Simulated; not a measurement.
The input, for the program:

```yaml
crystal:
  periodic: [false, false, false]
  atoms:
    - {symbol: Ge, position_ang: [0.030709, 0.062855, 0.503942]}
    - {symbol: B, position_ang: [-0.134165, 0.463006, -1.666201]}
    - {symbol: N, position_ang: [-0.057545, -0.774629, -1.152897]}
    - {symbol: H, position_ang: [0.025564, 1.268608, -2.425536]}
basis:
  gaussian: {orbitals: cc-pVDZ}
magnetization: {spin_polarized: false, initial_magnetization: 1}
hamiltonian: {xc: {name: PBE0}}
correlation: {method: bccd_t, electrons: outside_noble_gas}
scf: {omitted_lower_state_checks: [cluster_reference]}
```

```sh
$ dft run in.yaml --threads 1 --pin off --events-out ev --progress --plain --max-ram 2393MiB
```

Output:

```
these checks for a lower state are left out or cut short: cluster_reference
640 factors; integrals over basis functions are off by at most 6.8e-4 eV
mean field evaluation 1: about -58680.5979 eV, gradient 5.6e1 eV
mean field evaluation 2: about -58680.6997 eV, gradient 5.6e1 eV
mean field evaluation 4: about -58687.9573 eV, gradient 1.5e1 eV
mean field evaluation 8: about -58688.8480 eV, gradient 6.1e-1 eV
mean field evaluation 16: about -58688.8550 eV, gradient 6.1e-4 eV
mean field evaluation 32: about -58674.9176 eV, gradient 1.4e1 eV
mean field -58688.85502492 eV, -2156.7756414311 hartree, gradient 5.4e-6 eV, S^2 0.750000; 4 other end points of the search recorded, 0 dependent functions left out
16 core orbitals not correlated: weight in the atoms' cores, before any rotation towards them, 0.998 or more for the frozen orbitals, at most 0.002 for the correlated occupied ones
reference -58640.44325075 eV, -2154.9965415450 hartree; 7, 6 occupied and 37, 38 virtual orbitals, 640 factors
second order -9.02382423 eV of doubles, -0.31917983 eV of singles
cycle   1  -8.88772157 eV  change    4.5e-1 eV  update   1.2e-1
cycle   2  -9.23968859 eV  change   -3.5e-1 eV  update   5.1e-2
cycle   3  -9.34171483 eV  change   -1.0e-1 eV  update   1.9e-2
cycle   4  -9.35998498 eV  change   -1.8e-2 eV  update   7.3e-3
cycle   5  -9.36026671 eV  change   -2.8e-4 eV  update   2.9e-3
cycle   6  -9.35977391 eV  change    4.9e-4 eV  update   1.4e-3
cycle   7  -9.35940014 eV  change    3.7e-4 eV  update   7.5e-4
cycle   8  -9.35934865 eV  change    5.1e-5 eV  update   3.1e-4
cycle   9  -9.35944489 eV  change   -9.6e-5 eV  update   1.4e-4
cycle  10  -9.35940482 eV  change    4.0e-5 eV  update   9.1e-5
cycle  11  -9.35941634 eV  change   -1.2e-5 eV  update   7.1e-5
cycle  12  -9.35941504 eV  change    1.3e-6 eV  update   5.0e-5
cycle  13  -9.35942223 eV  change   -7.2e-6 eV  update   3.1e-5
cycle  14  -9.35944478 eV  change   -2.3e-5 eV  update   1.7e-5
cycle  15  -9.35942943 eV  change    1.5e-5 eV  update   9.6e-6
cycle  16  -9.35942957 eV  change   -1.4e-7 eV  update   4.3e-6
perturbative correction -0.47120232 eV, -0.0173163659 hartree
Total energy: -58650.27388264 eV, -2155.3578106035 hartree
Checks for a lower state left out: cluster_reference
```

Ran on 1 thread of Arm Neoverse V2, shared host: 6 s wall, 0.2 GiB peak host memory.
